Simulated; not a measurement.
CH3NO2, SMILES N=C(O)O, vertical energies of changing the electron count

Computed with the program's Python interface.

Notebook, run cell by cell (the value of a cell's last expression is shown):

**Cell 1**
```python
import dft as az
```

**Cell 2**
```python
def energy(molecule, charge=0, unpaired=0):
    calc = (
        molecule.calculation()
        .basis(gaussian="cc-pVTZ")
        .functional("r2scan", dispersion="d4")
    )
    if charge:
        calc = calc.charge(charge)
    if unpaired:
        calc = calc.spin("collinear", total=unpaired)
    report = calc.run(threads=1).report
    if report["published_state_doubts"]:
        print("  doubts:", report["published_state_doubts"])
    return report["free_energy_ev"]
```

**Cell 3**
```python
GEOMETRY = """
N    -0.60340    0.70140    0.52300
C     0.15420   -0.12650    0.05660
O     1.08140   -0.64120    0.80170
O     0.23030   -0.59730   -1.18250
H    -1.31490    1.02500   -0.22510
H     1.03390   -0.21500    1.68840
H    -0.52020   -0.21440   -1.70770
"""
```

**Cell 4**
```python
molecule = az.Crystal.molecule()
for line in GEOMETRY.strip().splitlines():
    symbol, *xyz = line.split()
    molecule = molecule.atom(symbol, [float(v) for v in xyz])
```

**Cell 5**
```python
# delta-SCF style differences, no relaxation
parent = energy(molecule, 0, 0)
cation = energy(molecule, 1, 1)
print(f"E(N)   = {parent:.5f} eV")
print(f"E(N-1) = {cation:.5f} eV  (1 unpaired)")
print(f"vertical ionisation energy {cation - parent:.3f} eV")
```
Output:
```text
E(N)   = -6668.81676 eV
E(N-1) = -6658.62934 eV  (1 unpaired)
vertical ionisation energy 10.187 eV
```

At this unrelaxed geometry removing an electron costs 10.19 eV.

Caveats:
- These settings explore the input space; basis and method may be short of convergence.
- The geometry is a force-field or estimated start, not a minimum of this method, and the basis set is short of its limit. All parts are taken at fixed geometry, without zero-point energy. At an unrelaxed start these energies can be a whole eV from those at the minimum, and a small affinity can change sign.
- Finished in 24 s on 1 thread of Arm Neoverse V1, on a shared host, peak memory 0.38 GiB.

(Lines on the test bed's own set-up are left out of the output.)
